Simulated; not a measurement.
Reaction (substitution at a C–F bond): `FCOCF` + NH₃ → `NCOCF` + H–F

Program: an electronic-structure code. Geometries: PBE0-D4/def2-TZVP. ΔE: electronic, gas phase. CBS: MP2 limit from def2 TZ/QZ plus the TZ coupled-cluster correction, frozen cores. This one scheme is used for every species. DFT in def2-TZVPP. B3LYP here is the variant with VWN-RPA as its local correlation; programs differ in this. Each species was taken in one conformer, which may not be the lowest.

`FCOCF`:

Z-matrix (Å, degrees):
```
C
O 1 1.381
F 1 1.375 2 110.4
H 1 1.090 2 107.0 3 117.6
H 1 1.094 2 111.9 3 -119.5
C 2 1.381 1 114.8 3 74.0
F 6 1.375 2 110.4 1 74.0
H 6 1.094 2 111.9 1 -45.5
H 6 1.090 2 107.0 1 -168.4
```

NH₃:

Cartesian coordinates in Å:
```
N -0.248 0.028 0.132
H -0.330 0.196 -0.864
H 0.443 0.679 0.486
H 0.135 -0.902 0.246
```

`NCOCF`:

```xyz
11

N     1.552    0.541   -1.094
C     0.756   -0.105   -0.125
O    -0.631    0.264   -0.243
C    -1.418   -0.194    0.769
F    -1.614   -1.563    0.676
H     1.481    1.548   -1.027
H     1.302    0.260   -2.032
H     0.842   -1.188   -0.242
H     1.093    0.170    0.882
H    -2.394    0.285    0.680
H    -0.970   -0.018    1.757
```

H–F:

Z-matrix (Å, degrees):
```
F
H 1 0.920
```

| level | ΔE (kcal/mol) |
| --- | --- |
| r2SCAN-D4 | -0.6 |
| ωB97M-V | -0.9 |
| PBE | -1.2 |
| B3LYP | 0.1 |
| MP2/def2-TZVPP | -3.5 |
| SCS-MP2/def2-TZVPP | -2.0 |
| CCSD/def2-TZVPP | -1.6 |
| MP2/def2-QZVPP | -3.9 |

(1) What does CCSD(T)/CBS give? (An estimate is asked.)

Largest T1 diagnostic among the species: 0.012.

Answers

(1) The calculation gave: -2.7 kcal/mol. The listed levels differ from it by 2.1, 1.8, 1.5, 2.8, -0.8, 0.7, 1.1, -1.2 kcal/mol.

In def2-TZVPP, CCSD(T) changes the Hartree–Fock value by −3.6 kcal/mol (the triples alone add −0.3 kcal/mol) and MP2 changes it by −5.2 kcal/mol. The D4 term adds −0.9 kcal/mol with B3LYP and −0.5 kcal/mol with PBE0; it sums over pairs of atoms, weighted by their polarisabilities, and B3LYP, whose exchange is more repulsive, gets the larger term.

CCSD(T)/CBS has its own doubt, a few kJ/mol and more with outer-core shells, so smaller differences from it don't rank the levels.

Wall-clock times of runs on species here (2 to 11 atoms): PBE0-D4/def2-TZVPP single point (4 runs), 0.15 to 1.7 s each on 2 to 4 threads; r2SCAN-D4/def2-TZVPP single point (4 runs), 0.5 to 2.5 s each on 2 to 4 threads; wB97M-V/def2-TZVPP single point (4 runs), 0.55 to 6 s each on 2 to 4 threads; PBE0-D4/def2-TZVP vibrational analysis (3 runs), 1.2 to 60 s each on 2 threads; PBE0-D4/def2-TZVP relaxation (4 runs), 0.76 s to 2.5 min each on 2 to 4 threads; CCSD(T)/def2-TZVPP single point (4 runs), 0.25 to 70 s each on 2 to 4 threads. They ran on AMD EPYC 7R13 or Intel Xeon at 2.6 GHz (where recorded). Some hosts were shared, and the program was a development build.
